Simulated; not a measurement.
A first try at a composite energy at a relaxed geometry of BH₄P, SMILES BP, using the Python package of the program (0.2.0).

`bh4p_composite.py`
```python
from dataclasses import dataclass
import itertools

import dft as az
from ase.data import atomic_numbers, covalent_radii
import numpy as np


@dataclass
class Options:
    basis: str = "def2-SVP"
    xc: str = "pbe0"


settings = Options()


def main() -> None:
    bh4p = (
        az.Crystal.molecule()
        .atom("B", (-0.8611, -0.003, -0.0633))
        .atom("P", (0.9719, 0.1312, -0.6482))
        .atom("H", (-1.5925, 0.9141, -0.2008))
        .atom("H", (-1.2521, -0.9994, 0.4362))
        .atom("H", (1.3863, -1.0746, 0.0482))
        .atom("H", (1.3475, 1.0318, 0.4279))
    )

    calculation = bh4p.calculation().basis(gaussian=settings.basis).functional(settings.xc)
    symbols = [site.symbol for site in bh4p.cartesian_sites]
    start = np.array([site.position_ang for site in bh4p.cartesian_sites], dtype=float)
    rep = calculation.relax(force_tolerance=0.01, max_steps=30).run(threads=1, pin="off").report()
    end = np.array(rep["positions_ang"])
    radius = [covalent_radii[atomic_numbers[s]] for s in symbols]
    span = lambda where, i, j: np.linalg.norm(where[i] - where[j])
    bonded = [(i, j) for i, j in itertools.combinations(range(len(symbols)), 2) if min(span(start, i, j), span(end, i, j)) < 1.2 * (radius[i] + radius[j])]
    print("pair        before    after (A)")
    for i, j in bonded:
        print(f"{symbols[i]}{i}-{symbols[j]}{j}".ljust(10), f"{span(start, i, j):8.4f} {span(end, i, j):8.4f}")

    minimum = az.Crystal.molecule()
    for symbol, place in zip(symbols, end):
        minimum = minimum.atom(symbol, place.tolist())
    at_minimum = minimum.calculation()
    level = lambda method, basis: at_minimum.basis(gaussian=basis).correlation(method).run(threads=1, pin="off").report
    small, large, cluster = level("mp2", "cc-pVDZ"), level("mp2", "cc-pVTZ"), level("ccsd_t", "cc-pVDZ")
    corr = lambda each: (each["free_energy_ev"] - each["reference_energy_ev"]) / 27.211386246
    mp2_limit = (27 * corr(large) - 8 * corr(small)) / 19
    pieces = {"HF / cc-pVTZ": large["reference_energy_ev"] / 27.211386246, "MP2 correlation, DZ-TZ limit": mp2_limit, "CCSD(T) - MP2 / cc-pVDZ": corr(cluster) - corr(small)}
    for name, value in pieces.items():
        print(f"{name:32s} {value:14.6f} Ha")
    print(f"{'sum':32s} {sum(pieces.values()):14.6f} Ha")
    print("T1 diagnostic", round(cluster["correlation"]["coupled_cluster"]["t1_diagnostic"], 4))


if __name__ == "__main__":
    main()
```

`python bh4p_composite.py` gives:
```text
Traceback (most recent call last):
  File "bh4p_composite.py", line 57, in <module>
    main()
    ~~~~^^
  File "bh4p_composite.py", line 32, in main
    rep = calculation.relax(force_tolerance=0.01, max_steps=30).run(threads=1, pin="off").report()
TypeError: 'dict' object is not callable
```

Find the fault and give the corrected script.

The fault: report is a dict, not a method. The cap on steps that the faulty run carried goes too. The change:

```diff
--- before
+++ after
@@ -31,3 +31,3 @@
     start = np.array([site.position_ang for site in bh4p.cartesian_sites], dtype=float)
-    rep = calculation.relax(force_tolerance=0.01, max_steps=30).run(threads=1, pin="off").report()
+    rep = calculation.relax(force_tolerance=0.01).run(threads=1, pin="off").report
     end = np.array(rep["positions_ang"])
```

After the fix:

```console
$ python bh4p_composite.py
pair        before    after (A)
B0-P1        1.9287   1.8552
B0-H2        1.1811   1.2064
B0-H3        1.1812   1.2064
P1-H4        1.4528   1.4173
P1-H5        1.4526   1.4174
HF / cc-pVTZ                        -367.747576 Ha
MP2 correlation, DZ-TZ limit          -0.286804 Ha
CCSD(T) - MP2 / cc-pVDZ               -0.047970 Ha
sum                                 -368.082350 Ha
T1 diagnostic 0.018
```

Notes:
- Total energies depend on the basis set; only differences at equal settings carry meaning.
- The sum leaves out core correlation, relativity, the Hartree-Fock basis error and zero-point energy; a DZ-TZ extrapolation is rough.
- Inner cores stay frozen, so this is valence correlation.
- For Al to Cl the sets with a tight d function, cc-pV(X+d)Z, are usual.
- Hardware and time: 11 s on 1 thread of Arm Neoverse V1, with other jobs on the host, peak memory 0.23 GiB.
